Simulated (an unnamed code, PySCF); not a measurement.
System: fluorine atom, F (charge 0, doublet).

Wanted: ionisation energy (to the triplet state of charge +1; each state is the SCF solution reached for its spin), in eV. Correlated levels leave the core frozen unless marked. Open shells are spin-unrestricted. Spin-orbit coupling is left out. Non-relativistic. CBS marks a two-point X^-3 extrapolation of the correlation energy; Hartree-Fock from the larger set. The bracket is a focal-point correction in the basis named.

| level | program | ionisation energy (eV) | minus last row |
|---|---|---|---|
| PBE/def2-TZVPD | unnamed code | 17.65 | 0.23 |
| BHLYP/def2-TZVPD | unnamed code | 17.31 | -0.11 |
| MP2/def2-TZVPPD | unnamed code | 17.24 | -0.18 |
| RI-MP2/def2-QZVPPD | unnamed code | 17.36 | -0.06 |
| CCSD(T)/aug-cc-pVDZ | unnamed code | 17.11 | -0.31 |
| RI-MP2/CBS(def2-TZVPPD,def2-QZVPPD)+[CCSD(T)-MP2]/def2-TZVPPD | unnamed code | 17.40 | -0.02 |
| CCSD(T)/CBS(aug-cc-pVTZ,aug-cc-pVQZ) | unnamed code | 17.42 | 0.00 |

For comparison, minus the highest occupied orbital energy (PySCF): 13.64 eV at MN15/def2-TZVPD, 18.50 eV at HF/def2-TZVPD, 10.47 eV at TPSS/def2-TZVPD.

The unnamed code is a program for electronic structure.
